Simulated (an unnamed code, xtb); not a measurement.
Bond length: PBE-D3(BJ) against CCSD(T) for 6 species with B–H bonds (Å; each level at its own relaxed geometries; xtb for GFN1-xTB, GFN2-xTB; the unnamed code for the rest; where no basis is named, def2-TZVP; correlated levels with the program's default frozen cores; DFT functionals carry a dispersion term only where D3 is named; B3LYP without a tag has the VWN-RPA local term).

```
species                        quantity  PBE-D3(BJ)  GFN1-xTB  GFN2-xTB  B3LYP/6-31G*  CCSD(T)  PBE-D3(BJ) − CCSD(T)
------------------------  -------------  ----------  --------  --------  ------------  -------  --------------------
CH3B, B=C (C2v), singlet  mean B–H bond       1.181     1.159     1.147         1.176    1.176                +0.004
BH2(CH3), singlet         mean B–H bond       1.205     1.187     1.170         1.199    1.198                +0.007
BH3, singlet              mean B–H bond       1.200     1.180     1.164         1.194    1.193                +0.007
BH2Cl, singlet            mean B–H bond       1.197     1.183     1.172         1.189    1.189                +0.007
[BClH]+, singlet          mean B–H bond       1.182     1.158     1.161         1.176    1.175                +0.007
[BH2]+, singlet           mean B–H bond       1.186     1.172     1.176         1.178    1.177                +0.009
```

Over these rows PBE-D3(BJ) lies above CCSD(T) in 6 and below it in 0. Mean signed difference +0.007 Å (median +0.007), mean absolute 0.007 Å. Range: +0.004 (CH3B, B=C (C2v), singlet) to +0.009 ([BH2]+, singlet); nearest: CH3B, B=C (C2v), singlet. Mean absolute difference of the other levels: GFN1-xTB 0.012, GFN2-xTB 0.020, B3LYP/6-31G* 0.001. Closest to frozen-core CCSD(T)/def2-TZVP on these rows: B3LYP/6-31G* (levels within 20 % of the best count alike).

CCSD(T) is a level with limits of its own, so these are differences from it and not errors. How the rows were picked: each rests on the lowest structure that CCSD(T) found for a species, here main-group singlets alone whose bonds of this kind lie within 0.06 Å of each other, and only if it has the bonds drawn (isomer and cluster sets apart). 6 such values of this class stand on points that pass the checks (modes over 15 cm⁻¹, clear bonding, no singlet with degenerate open orbitals and, where defined, T1 under 0.022 for singlets or 0.03 for open shells and <S²> within 0.1 of the pure value); d metals and atoms beyond krypton are not taken. For 6 of them PBE-D3(BJ) reaches like points (same bonds, angles within 12°, torsions within 30°, angle sums at three-coordinate atoms within 8°) that pass too. All of them are shown. Differences are taken before rounding.
